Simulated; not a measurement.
Breaking the C1–H2 bond in CH3 (SMILES [CH3]) (multiplicity 2 held, fragments rigid). Energies count from the point at 1.079 Å.
Geometry at that point (charge 0, multiplicity 2):
```xyz
4

C      0.00000     0.00000     0.00000
H      1.06914    -0.14559    -0.00232
H     -0.66065    -0.85311     0.00453
H     -0.40850     0.99869    -0.00221
```

R- and RO- levels are restricted; in cc, def2 and unpolarised 6-31G sets they are followed outwards from rest. U- levels take the lowest unrestricted solution at each point, which mixes spins at long bonds. Active spaces are followed from a long bond inwards. Curves can end on different states.

Frozen-core correlation.

Programs: an electronic-structure code. Each number belongs to the level named beside it.

Energies in eV.

| R (Å) | RO-HF/cc-pVTZ | RO-B3LYP/cc-pVTZ | U-CCSD(T)/cc-pVTZ | FIC-MRCISD+Q on CASSCF(3,3)/cc-pVTZ |
|---|---|---|---|---|
| 0.863 | 1.26 | 1.28 | 1.31 | 1.31 |
| 0.971 | 0.23 | 0.25 | 0.26 | 0.26 |
| 1.079 | 0.00 | 0.00 | 0.00 | 0.00 |
| 1.187 | 0.22 | 0.18 | 0.17 | 0.17 |
| 1.295 | 0.67 | 0.58 | 0.57 | 0.58 |
| 1.457 | 1.55 | 1.36 | 1.35 | 1.35 |
| 1.619 | 2.49 | 2.20 | 2.17 | 2.16 |
| 1.888 | 3.98 | 3.49 | 3.37 | 3.33 |
| 2.158 | 5.26 | 4.55 | 4.23 | 4.15 |
| 2.482 | 6.50 | 5.53 | 4.79 | 4.69 |
| 2.913 | 7.75 | 6.42 | 5.00 | 4.95 |
| 3.453 | 8.83 | 7.09 | 5.05 | 5.03 |

Doubts at one or more of the structures used: a restricted determinant that unrestricted orbitals would lower (RO-HF/cc-pVTZ, RO-B3LYP/cc-pVTZ); a spin-contaminated determinant (U-CCSD(T)/cc-pVTZ); T1 above 0.05 (U-CCSD(T)/cc-pVTZ).
